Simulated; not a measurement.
The gradient vanishes at this geometry of CH3O.

```xyz
5

C     -0.4515     0.0149     0.0750
O      0.7951    -0.5121     0.0743
H     -1.2153    -0.6962    -0.1699
H     -0.5672     1.0414    -0.2266
H      1.4390     0.1522     0.2473
```
Charge 0, spin multiplicity 2.

### Question
A frequency calculation with Hartree-Fock/def2-TZVP, unrestricted follows. What does it show?

### Answer
Minimum. Vibrational wavenumbers (cm⁻¹): 404, 777, 1141, 1276, 1461, 1604 (the lowest ones). At this point <S²> = 0.76.
